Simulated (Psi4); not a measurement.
# CH4N (SMILES [CH2]N) at U-wB97M-V/def2-TZVP

Aim: the vertical doublet–quartet gap of CH4N at U-wB97M-V/def2-TZVP, from 2 runs. 

The calculation is run with Psi4 1.11.

## (1) Starting point

CH4N: 6 atoms, total charge 0, spin state doublet. SMILES: `[CH2]N`. The coordinates come from a PBE0-D4/def2-TZVP relaxation. This is one conformer, not always the lowest.

Bond lengths: C1–N2 1.386 Å, C1–H3 1.082 Å, C1–H4 1.082 Å, N2–H5 1.008 Å, N2–H6 1.008 Å. Angles: C1–N2–H5 115.5°, C1–N2–H6 115.5°, N2–C1–H3 116.9°, N2–C1–H4 116.8°, H5–N2–H6 111.4°, H3–C1–H4 118.6°.

## (2) A single-point energy at U-wB97M-V/def2-TZVP

Contents of ch4n.xyz:

```xyz
6
CH4N
C     -0.319900    -0.571400    -0.195400
N      0.368400     0.544400     0.254100
H     -1.285500    -0.763000     0.252600
H      0.275200    -1.412900    -0.523600
H      1.200400     0.778600    -0.264400
H     -0.196500     1.360300     0.430400
```

Contents of run_ase.py:

```python
import numpy as np
from ase.calculators.psi4 import Psi4
from ase.io import read

a = read('ch4n.xyz')
calc = Psi4(atoms=a, method='wb97m-v', basis='def2-TZVP', memory='1600MB', num_threads=1, charge=0, multiplicity=2, label='ch4n', reference='uks')
calc.psi4.set_options({'puream': True, 'e_convergence': 1e-09, 'd_convergence': 1e-08, 'scf_type': 'pk', 'dft_radial_points': 99, 'dft_spherical_points': 590, 'maxiter': 100})
a.calc = calc

print(f'energy: {a.get_potential_energy():.6f} eV')
```

On the command line:

```console
$ python run_ase.py
```

ch4n.dat, cut to the lines that bear on the results:

```text
[...]
  Running in c1 symmetry.
[...]
  Nuclear repulsion =   37.294117751154822
[...]
  Multiplicity = 2
[...]
  Nalpha       = 9
  Nbeta        = 8
[...]
    Number of basis functions: 86
[...]
   @UKS iter   1:   -95.04270939675844   -4.30085e-01   6.43853e-03 DIIS/ADIIS
[...]
   @UKS iter  13:   -95.18557996584556   -5.48539e-12   3.92941e-09 DIIS
[...]
   @S^2 Observed:                7.530675412E-01
[...]
    Orbital Energies [Eh]
    ---------------------
    Alpha Occupied:
       1A    -14.510056     2A    -10.347299     3A     -1.028040
       4A     -0.759772     5A     -0.631007     6A     -0.555806
       7A     -0.482555     8A     -0.452951     9A     -0.239143
    Alpha Virtual:
      10A      0.094496    11A      0.142351    12A      0.155309
      13A      0.208262    14A      0.244896    15A      0.309025
      16A      0.313486    17A      0.352613    18A      0.388651
      19A      0.433071    20A      0.466622    21A      0.483747
      22A      0.538460    23A      0.543378    24A      0.582695
      25A      0.614906    26A      0.637723    27A      0.835871
[...]
  @UKS Final Energy:   -95.18557996584556
   => Energetics <=
    Nuclear Repulsion Energy =             37.2941177511548219
    One-Electron Energy =                -201.3583919078540703
    Two-Electron Energy =                  78.4092303816292997
    DFT Exchange-Correlation Energy =      -9.5995338841927396
    Empirical Dispersion Energy =           0.0000000000000000
    VV10 Nonlocal Energy =                  0.0689976934171239
    Total Energy =                        -95.1855799658455624
[...]
 Multipole Moments:
 ------------------------------------------------------------------------------------
     Multipole            Electronic (a.u.)      Nuclear  (a.u.)        Total (a.u.)
 ------------------------------------------------------------------------------------
 L = 1.  Multiply by 2.5417464519 to convert [e a0] to [Debye]
 Dipole X            :          0.3254189           -0.1709349            0.1544841
 Dipole Y            :          0.5772688           -0.1272378            0.4500310
 Dipole Z            :          0.1711902           -0.2373472           -0.0661570
 Magnitude           :                                                    0.4803852
[...]
```

Standard output:

```text
energy: -2590.131560 eV
```

It took 76 s on 1 thread of Intel Xeon 6975P-C (Granite Rapids), shared host; peak memory 1.1 GiB.

## (3) The quartet at the same level

Contents of job.py:

```python
import psi4

psi4.set_memory(1600000000)
psi4.set_num_threads(1)
psi4.core.set_output_file('output.dat', False)

molecule = psi4.geometry("""
0 4
C     -0.319900    -0.571400    -0.195400
N      0.368400     0.544400     0.254100
H     -1.285500    -0.763000     0.252600
H      0.275200    -1.412900    -0.523600
H      1.200400     0.778600    -0.264400
H     -0.196500     1.360300     0.430400
units angstrom
symmetry c1
""")

options = {'reference': 'uks', 'puream': True, 'e_convergence': 1e-09, 'd_convergence': 1e-08, 'scf_type': 'pk', 'dft_radial_points': 99, 'dft_spherical_points': 590, 'maxiter': 100}
psi4.set_options(options)

E = psi4.energy('wb97m-v/def2-TZVP')
print(f'total energy {E:.8f} hartree = {E * 27.211386:.5f} eV')
```

On the command line:

```console
$ python job.py
```

output.dat, cut to the lines that bear on the results:

```text
[...]
  Running in c1 symmetry.
[...]
  Nuclear repulsion =   37.294117751154822
[...]
  Multiplicity = 4
[...]
  Nalpha       = 10
  Nbeta        = 7
[...]
    Number of basis functions: 86
[...]
   @UKS iter   1:   -94.68870086929007   -7.60760e-02   5.75533e-03 DIIS/ADIIS
[...]
   @UKS iter  19:   -94.80086383560379   -2.70006e-12   4.41435e-09 DIIS
[...]
   @S^2 Observed:                3.754971667E+00
[...]
    Orbital Energies [Eh]
    ---------------------
    Alpha Occupied:
       1A    -14.569856     2A    -10.464289     3A     -1.103898
       4A     -0.873249     5A     -0.721100     6A     -0.651397
       7A     -0.603199     8A     -0.524296     9A     -0.325523
      10A     -0.110382
    Alpha Virtual:
      11A      0.093521    12A      0.099885    13A      0.163359
      14A      0.184208    15A      0.253337    16A      0.267512
      17A      0.295824    18A      0.342796    19A      0.386159
      20A      0.420687    21A      0.433579    22A      0.449329
      23A      0.476134    24A      0.544120    25A      0.554794
[...]
  @UKS Final Energy:   -94.80086383560379
   => Energetics <=
    Nuclear Repulsion Energy =             37.2941177511548219
    One-Electron Energy =                -199.7715326214448623
    Two-Electron Energy =                  77.0910881240261006
    DFT Exchange-Correlation Energy =      -9.4825693425401543
    Empirical Dispersion Energy =           0.0000000000000000
    VV10 Nonlocal Energy =                  0.0680322532003011
    Total Energy =                        -94.8008638356037920
[...]
 Multipole Moments:
 ------------------------------------------------------------------------------------
     Multipole            Electronic (a.u.)      Nuclear  (a.u.)        Total (a.u.)
 ------------------------------------------------------------------------------------
 L = 1.  Multiply by 2.5417464519 to convert [e a0] to [Debye]
 Dipole X            :         -0.3548693           -0.1709349           -0.5258041
 Dipole Y            :         -1.0994209           -0.1272378           -1.2266586
 Dipole Z            :          0.2077110           -0.2373472           -0.0296362
 Magnitude           :                                                    1.3349306
[...]
```

The script printed:

```text
total energy -94.80086384 hartree = -2579.66290 eV
```

Wall time 1.9 min (1 thread of Intel Xeon 6975P-C (Granite Rapids), shared host); peak memory 1.1 GiB.

## (4) What came out

At U-wB97M-V/def2-TZVP:

```
                                        quantity         value
                           doublet: total energy  -95.18558 Eh
                          doublet: dipole moment        1.22 D
     doublet: HOMO energy (highest over α and β)      -6.51 eV
      doublet: LUMO energy (lowest over α and β)       1.81 eV
                                   doublet: ⟨S²⟩         0.753
                           quartet: total energy  -94.80086 Eh
                          quartet: dipole moment        3.39 D
     quartet: HOMO energy (highest over α and β)      -3.00 eV
                                   quartet: ⟨S²⟩         3.755
vertical energy of the quartet above the doublet     10.469 eV
```

At this shape the quartet lies 10.47 eV (241 kcal/mol) above the doublet.
